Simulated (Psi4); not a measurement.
# HSE06/aug-cc-pVDZ run of CH4OSi (SMILES CO[SiH])

What is the energy change on altering one bond length of CH4OSi at HSE06/aug-cc-pVDZ? 

The results are computed with Psi4 1.11.

### 1 The structure to begin with

CH4OSi has 7 atoms, charge 0, and is taken as a singlet. SMILES: `CO[SiH]`. The coordinates come from a PBE0-D4/def2-TZVP relaxation. This is one conformer, not always the lowest.

Bond lengths: C1–O2 1.410 Å, O2–Si3 1.639 Å, C1–H4 1.092 Å, C1–H5 1.095 Å, C1–H6 1.092 Å, Si3–H7 1.552 Å. Angles: C1–O2–Si3 130.6°, O2–C1–H4 109.2°, O2–C1–H5 110.9°, O2–C1–H6 109.2°, O2–Si3–H7 97.1°, H4–C1–H5 109.5°, H4–C1–H6 108.5°, H5–C1–H6 109.5°.

### 2 A single-point energy at HSE06/aug-cc-pVDZ

input.dat reads:

```
memory 2200 mb

molecule mol {
  0 1
  C     -0.512400     0.485500    -0.338500
  O     -0.443200    -0.446500     0.717600
  Si     0.796900    -1.387300     1.229900
  H     -1.296400     0.180800    -1.035500
  H      0.443800     0.547500    -0.868700
  H     -0.769300     1.467500     0.065400
  H      1.841700    -0.915600     0.184100
  units angstrom
  symmetry c1
  no_reorient
  no_com
}

set basis aug-cc-pVDZ
set puream true
set e_convergence 1e-09
set d_convergence 1e-08
set scf_type pk
set dft_radial_points 99
set dft_spherical_points 590

energy_value, wavefunction = energy("hse06", return_wfn=True)
oeprop(wavefunction, "QUADRUPOLE", "MAYER_INDICES", "WIBERG_LOWDIN_INDICES", title="HSE06")
```

Launch:

```
$ psi4 -i input.dat -o output.dat -n 1
```

output.dat:

```text
[...]
  Running in c1 symmetry.
[...]
  Nuclear repulsion =  101.069904478392957
[...]
  Multiplicity = 1
[...]
  Nalpha       = 16
  Nbeta        = 16
[...]
    Number of basis functions: 109
[...]
   @RKS iter   1:  -404.71941664857934   -3.24779e-01   6.70080e-03 DIIS/ADIIS
[...]
   @RKS iter  11:  -404.97966262507043   -7.10543e-12   5.59453e-09 DIIS
[...]
    Orbital Energies [Eh]
    ---------------------
    Doubly Occupied:
       1A    -66.286687     2A    -19.234014     3A    -10.272775
       4A     -5.342450     5A     -3.679164     6A     -3.675908
       7A     -3.670552     8A     -1.048311     9A     -0.708619
      10A     -0.537729    11A     -0.466488    12A     -0.463280
      13A     -0.403908    14A     -0.321696    15A     -0.319372
      16A     -0.226620
[...]
  @RKS Final Energy:  -404.97966262507043
   => Energetics <=
    Nuclear Repulsion Energy =            101.0699044783929565
    One-Electron Energy =                -758.8115312206488170
    Two-Electron Energy =                 280.6262267493415266
    DFT Exchange-Correlation Energy =     -27.8642626321560520
    Empirical Dispersion Energy =           0.0000000000000000
    VV10 Nonlocal Energy =                  0.0000000000000000
    Total Energy =                       -404.9796626250704321
[...]
 Multipole Moments:
 ------------------------------------------------------------------------------------
     Multipole            Electronic (a.u.)      Nuclear  (a.u.)        Total (a.u.)
 ------------------------------------------------------------------------------------
 L = 1.  Multiply by 2.5417464519 to convert [e a0] to [Debye]
 Dipole X            :         -9.0053723            8.9882933           -0.0170790
 Dipole Y            :         35.9644981          -35.5287409            0.4357572
 Dipole Z            :        -36.9229400           36.4220144           -0.5009256
 Magnitude           :                                                    0.6641555
 L = 2.  Multiply by 1.3450342976 to convert [e a0^2] to [Debye ang]
 Quadrupole XX       :        -84.3165382           63.9174888          -20.3990494
 Quadrupole XY       :         64.8292877          -64.9708067           -0.1415191
[...]
```

Wall time 48 s (1 thread of AMD EPYC 7R43 (Zen 3), shared host); peak memory 1.1 GiB.

### 3 The distorted shape: energy and gradient at HSE06/aug-cc-pVDZ

calc.py reads:

```python
import psi4

psi4.set_memory('2200 MB')
psi4.set_num_threads(1)
psi4.set_output_file('run.log', False)

mol = psi4.geometry("""
0 1
C     -0.990525     0.454498    -0.073386
O     -0.921325    -0.477502     0.982714
Si     0.318775    -1.418302     1.495014
H     -1.774525     0.149798    -0.770386
H      0.443800     0.547500    -0.868700
H     -1.247425     1.436498     0.330514
H      1.363575    -0.946602     0.449214
symmetry c1
no_reorient
no_com
""")

psi4.set_options({
    'basis': 'aug-cc-pVDZ',
    'puream': True,
    'e_convergence': 1e-09,
    'd_convergence': 1e-08,
    'scf_type': 'pk',
    'dft_radial_points': 99,
    'dft_spherical_points': 590,
})

e_tot, wfn = psi4.gradient('hse06', return_wfn=True)
psi4.oeprop(wfn, 'DIPOLE', 'QUADRUPOLE', 'MULLIKEN_CHARGES')
print('gradient / Eh bohr^-1')
print(e_tot.np.round(6))
print(f'energy = {wfn.energy():.10f} Eh')
```

Launch:

```
$ python calc.py
```

run.log:

```text
[...]
  Running in c1 symmetry.
[...]
  Nuclear repulsion =   99.458630554430599
[...]
  Multiplicity = 1
[...]
  Nalpha       = 16
  Nbeta        = 16
[...]
    Number of basis functions: 109
[...]
   @RKS iter   1:  -404.61087142352363   -3.45930e-01   6.91078e-03 ADIIS/DIIS
[...]
   @RKS iter  12:  -404.90857482333735   -1.30740e-12   1.58722e-09 DIIS
[...]
    Orbital Energies [Eh]
    ---------------------
    Doubly Occupied:
       1A    -66.291899     2A    -19.248454     3A    -10.311606
       4A     -5.347655     5A     -3.684403     6A     -3.681229
       7A     -3.675568     8A     -1.057986     9A     -0.698881
      10A     -0.525683    11A     -0.470563    12A     -0.463502
      13A     -0.377701    14A     -0.329980    15A     -0.296730
      16A     -0.229056
[...]
  @RKS Final Energy:  -404.90857482333735
   => Energetics <=
    Nuclear Repulsion Energy =             99.4586305544305986
    One-Electron Energy =                -755.4528184669228494
    Two-Electron Energy =                 278.8452648637204447
    DFT Exchange-Correlation Energy =     -27.7596517745655191
    Empirical Dispersion Energy =           0.0000000000000000
    VV10 Nonlocal Energy =                  0.0000000000000000
    Total Energy =                       -404.9085748233373465
[...]
  -Total Gradient:
     Atom            X                  Y                   Z
    ------   -----------------  -----------------  -----------------
       1       -0.055976849517     0.004715723274     0.021240337217
       2        0.014538782093    -0.026341813994     0.023930358447
       3       -0.020683954378     0.019851062844    -0.013420521075
       4       -0.004254333160     0.003087246665     0.007667356864
       5        0.075051514462     0.005352511638    -0.042207395302
       6       -0.007664713348    -0.005200483359     0.000571511288
       7       -0.001013394779    -0.001443935903     0.002196220153
[...]
 Multipole Moments:
 ------------------------------------------------------------------------------------
     Multipole            Electronic (a.u.)      Nuclear  (a.u.)        Total (a.u.)
 ------------------------------------------------------------------------------------
 L = 1.  Multiply by 2.5417464519 to convert [e a0] to [Debye]
 Dipole X            :         18.8960353          -19.0209911           -0.1249558
 Dipole Y            :         37.6710150          -37.3448849            0.3261302
 Dipole Z            :        -52.2735034           51.9527928           -0.3207106
 Magnitude           :                                                    0.4741626
 L = 2.  Multiply by 1.3450342976 to convert [e a0^2] to [Debye ang]
 Quadrupole XX       :        -94.3945232           74.4977869          -19.8967363
 Quadrupole XY       :         29.9777260          -30.7713970           -0.7936709
[...]
  Mulliken Charges: (a.u.)
   Center  Symbol    Alpha    Beta     Spin     Total
       1     C     2.75615  2.75615  0.00000  0.48770
       2     O     4.33340  4.33340  0.00000 -0.66681
       3    SI     6.80672  6.80672  0.00000  0.38656
       4     H     0.61416  0.61416  0.00000 -0.22831
       5     H     0.39847  0.39847  0.00000  0.20306
       6     H     0.61401  0.61401  0.00000 -0.22802
       7     H     0.47709  0.47709  0.00000  0.04582
   Total alpha = 16.00000, Total beta = 16.00000, Total charge = -0.00000
```

On the terminal:

```text
gradient / Eh bohr^-1
[[-0.055977  0.004716  0.02124 ]
 [ 0.014539 -0.026342  0.02393 ]
 [-0.020684  0.019851 -0.013421]
 [-0.004254  0.003087  0.007667]
 [ 0.075052  0.005353 -0.042207]
 [-0.007665 -0.0052    0.000572]
 [-0.001013 -0.001444  0.002196]]
energy = -404.9085748233 Eh
```

It took 79 s on 1 thread of AMD EPYC 7R43 (Zen 3), shared host; peak memory 1.1 GiB.

### 4 Outcome

Level: HSE06/aug-cc-pVDZ.

| quantity | value |
| --- | --- |
| first shape: total energy | -404.97966 Eh |
| first shape: dipole moment | 1.69 D |
| first shape: HOMO energy | -6.17 eV |
| first shape: LUMO energy | -2.42 eV |
| first shape: HOMO–LUMO gap | 3.75 eV |
| distorted shape: total energy | -404.90857 Eh |
| distorted shape: dipole moment | 1.21 D |
| distorted shape: HOMO energy | -6.23 eV |
| distorted shape: LUMO energy | -2.52 eV |
| distorted shape: HOMO–LUMO gap | 3.71 eV |
| distorted shape: largest force on an atom | 4.436 eV/Å |
| energy change with the C1–H5 bond stretched from 1.095 to 1.643 Å | 1.934 eV |

In words: One bond (distorted shape) is far stretched, which a spin-restricted single reference describes badly; a broken-symmetry solution may lie lower. With the C1–H5 bond stretched from 1.095 to 1.643 Å the energy rises by 1.93 eV (45 kcal/mol). The first shape isn't relaxed at this level, so the change isn't measured from a minimum. A restricted reference can't describe the breaking bond well at this length. With no_com the log's rotational constants are taken about the origin, not the centre of mass, so they aren't the molecule's. Mulliken charges (distorted shape) run from -0.67 on O2 to +0.49 on C1; in a basis this large or diffuse they mean little.
